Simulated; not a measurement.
Cost and result for the atomization energy of C3H5O (`[CH2]C1CO1`) radical (9 atoms, 9 bonds).

Cartesian coordinates in Å:
```
C -0.801 -1.085 -0.240
C 0.394 -0.321 0.035
C 0.360 1.139 0.257
O 0.812 0.623 -0.969
H -1.605 -0.640 -0.812
H -0.904 -2.101 0.114
H 1.222 -0.858 0.492
H 1.119 1.590 0.893
H -0.599 1.652 0.229
```

Charge 0, multiplicity 2. All single points use the PBE0-D4/def2-TZVP geometry. Program: an electronic-structure code. All runs use 4 threads of an AMD EPYC 9R45 on a shared host. Times are those of one run each, without the atoms' runs, and a repeat can differ threefold. Electronic energies, without spin–orbit coupling; frozen cores. CCSD(T)/CBS adds CCSD(T) − MP2 in def2-TZVPP to the MP2 limit, and its time is that of the two runs behind it. T1 = 0.014; ⟨S²⟩ of the reference is 0.77. B3LYP takes the VWN-RPA correlation (the form of Gaussian; ORCA's B3LYP/G).

CCSD(T)/CBS is a level of theory with its own doubt, some kJ/mol a heavy atom from the limit and from the frozen cores, so smaller differences don't rank the functionals.

| level | functions | wall time |
| --- | --- | --- |
| PBE-D4/def2-TZVPP (with forces) | 194 | 0.9 s |
| PBE0-D4/def2-TZVPP | 194 | 0.95 s |
| BHLYP-D4/def2-TZVPP | 194 | 1.1 s |
| B3LYP-D4/def2-TZVPP (with forces) | 194 | 1.1 s |
| CAM-B3LYP-D4/def2-TZVPP | 194 | 1.2 s |
| r2SCAN-D4/def2-TZVPP (with forces) | 194 | 1.4 s |
| r2SCANh-D4/def2-TZVPP | 194 | 1.5 s |
| CCSD(T)/def2-SVP | 81 | 2.4 s |
| ωB97X-V/def2-TZVPP | 194 | 2.5 s |
| ωB97M-V/def2-TZVPP (with forces) | 194 | 2.8 s |
| MP2/def2-QZVPP | 378 | 5 s |
| CCSD(T)/def2-TZVPP | 194 | 45 s |
| CCSD(T)/CBS(def2) | – | 50 s |

Question: What atomization energy does each give, and how far from CCSD(T)/CBS? (Estimate.)

Answer: Computed: 
| level | atomization (kJ/mol) | difference from CCSD(T)/CBS | per bond |
| --- | --- | --- | --- |
| PBE-D4/def2-TZVPP (with forces) | 3655.0 | 135.4 | 15.0 |
| PBE0-D4/def2-TZVPP | 3572.8 | 53.2 | 5.9 |
| BHLYP-D4/def2-TZVPP | 3407.3 | -112.3 | -12.5 |
| B3LYP-D4/def2-TZVPP (with forces) | 3533.1 | 13.5 | 1.5 |
| CAM-B3LYP-D4/def2-TZVPP | 3549.3 | 29.7 | 3.3 |
| r2SCAN-D4/def2-TZVPP (with forces) | 3565.9 | 46.3 | 5.1 |
| r2SCANh-D4/def2-TZVPP | 3539.7 | 20.1 | 2.2 |
| CCSD(T)/def2-SVP | 3362.3 | -157.3 | -17.5 |
| ωB97X-V/def2-TZVPP | 3537.7 | 18.1 | 2.0 |
| ωB97M-V/def2-TZVPP (with forces) | 3538.7 | 19.1 | 2.1 |
| MP2/def2-QZVPP | 3553.4 | 33.8 | 3.7 |
| CCSD(T)/def2-TZVPP | 3433.0 | -86.6 | -9.6 |
| CCSD(T)/CBS(def2) | 3519.6 | 0.0 | 0.0 |

From BLYP to BHLYP (50 % exact exchange), in def2-TZVPP and without D4, the atomization energy moves by −117.4 kJ/mol: exact exchange takes away binding that semilocal exchange gives to molecules. In def2-TZVPP, CCSD(T) changes the Hartree–Fock value by +898.7 kJ/mol (the triples alone add +56.6 kJ/mol) and MP2 changes it by +967.9 kJ/mol; breaking electron pairs costs correlation energy, which Hartree–Fock lacks. Leaving LDA and LC-ωPBE aside and taking each functional with its dispersion term where it has one, the values spread over 247.7 kJ/mol, from BHLYP-D4 to PBE-D4. LDA lies +465.0 kJ/mol from PBE without D4, its usual overbinding.
